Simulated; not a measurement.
Pulling on the O1–F2 bond in FHO (SMILES OF) (multiplicity 1 held, fragments rigid). Energies count from the point at 1.429 Å.
Geometry at that point (charge 0, multiplicity 1):
```xyz
3

O     -0.592     0.389     0.000
F      0.658    -0.304     0.000
H     -1.186    -0.381     0.000
```

Restricted levels (R-, RO-) in cc, def2 and unpolarised 6-31G sets keep to the state of the molecule at rest. Unrestricted levels (U-) break spin symmetry where that is lower. Left out are points that failed, MP2 points that dive below the minimum, coupled-cluster points behind a jump of the amplitudes or a sharp parting from full CI or MRCI, small-basis points behind a change of solution, and semi-empirical points at long bonds. Levels need not reach the same state.

Frozen-core correlation.

Codes used: the program with Gaussian orbitals. Each number belongs to the level named beside it.

Energies in kJ/mol.

| R (Å) | R-HF/cc-pVTZ | R-r2SCAN/cc-pVTZ | R-MP2/cc-pVTZ | U-MP2/cc-pVTZ | R-SCS-MP2/cc-pVTZ |
|---|---|---|---|---|---|
| 1.144 | 173 | 240 | 231 | 231 | 237 |
| 1.286 | 10 | 45 | 40 | ___ | 43 |
| 1.429 | 0 | 0 | 0 | 0 | 0 |
| 1.572 | 57 | 25 | 28 | 150 | 24 |
| 1.715 | 140 | 78 | 82 | 197 | 74 |
| 1.930 | 269 | 169 | 170 | 216 | 155 |
| 2.144 | 385 | 249 | 242 | 220 | 220 |
| 2.502 | 537 | 346 | 309 | 222 | 271 |
| 2.859 | 644 | 404 | 308 | 223 | 253 |
| 3.288 | 731 | 441 | 238 | 224 | 156 |
| 3.859 | 801 | 462 | 79 | ___ | left out |
| 4.574 | 848 | 471 | left out | 226 | left out |

What belongs in the gaps?


- 1.286, U-MP2/cc-pVTZ: 40
- 3.859, U-MP2/cc-pVTZ: 225

Doubts at one or more of the structures used: a restricted determinant that unrestricted orbitals would lower (R-HF/cc-pVTZ, R-r2SCAN/cc-pVTZ, R-MP2/cc-pVTZ, R-SCS-MP2/cc-pVTZ); a spin-contaminated determinant (U-MP2/cc-pVTZ).
